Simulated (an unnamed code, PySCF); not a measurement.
Wanted: the gas-phase enthalpy of formation of FCC(F)(F)F at 298 K. Reaction (SMILES): FCC(F)(F)F + 4 C (CH4) → CC (C2H6) [ethane] + 4 CF (CH3F); bond separation energy.

Each molecule is optimised on its own at B3LYP-D3(BJ)/def2-TZVP (unnamed code), one conformer each, not searched for the lowest. Valence correlation only, unless marked. Open shells are spin-unrestricted. Spin-orbit coupling is left out. No relativistic terms. Basis-set limits of correlation are two-point, X^-3; Hartree-Fock from the larger set. [CCSD(T)-MP2]/basis is that difference in the basis named. Thermal terms are rigid-rotor harmonic-oscillator values from B3LYP-D3(BJ) frequencies (unnamed code or PySCF) at 298.15 K and 1 atm. 1 Eh = 627.5095 kcal/mol. PBE is always shown; the other two functionals were drawn at random. The atomisation route leaves out scalar relativity and anharmonic zero-point terms, the atoms' spin-orbit terms, and in the frozen-core level the core correlation. Atomic data: G2/97 table in ASE.

Tabulated enthalpies of formation of the partners: C (CH4) -17.8 kcal/mol, ATcT 1.112; CC (C2H6) -20.0 kcal/mol, ATcT 1.112; CF (CH3F) -56.5 kcal/mol, ATcT 1.112.

```tsv
level	computed ΔH of the reaction (kcal/mol)	ΔHf by atomisation and measured atoms (kcal/mol)
PBE/def2-TZVPD (unnamed code)	40.9	-248.1
r2SCAN-D4/def2-TZVPD (unnamed code + dftd4)	46.6	-223.1
B3LYP-D3(BJ)/def2-TZVPD (unnamed code + dftd3)	38.5	-212.1
RI-MP2/CBS(cc-pVTZ,cc-pVQZ)+[CCSD(T)-MP2]/cc-pVTZ (unnamed code)	42.5	-218.7
```

Question: Derive ΔHf from the reaction at each level, and compare how far the levels part by the two routes.

Answer: 
The partners sum to -174.8 kcal/mol (products minus other reactants), so ΔHf = (-174.8 - ΔH):
- PBE/def2-TZVPD: -215.7
- r2SCAN-D4/def2-TZVPD: -221.4
- B3LYP-D3(BJ)/def2-TZVPD: -213.3
- RI-MP2/CBS(cc-pVTZ,cc-pVQZ)+[CCSD(T)-MP2]/cc-pVTZ: -217.3
All levels span 8.1 kcal/mol by the reaction and 36.0 by atomisation; without PBE they span 8.1 and 11.0. The target has no sound value in the tables used.
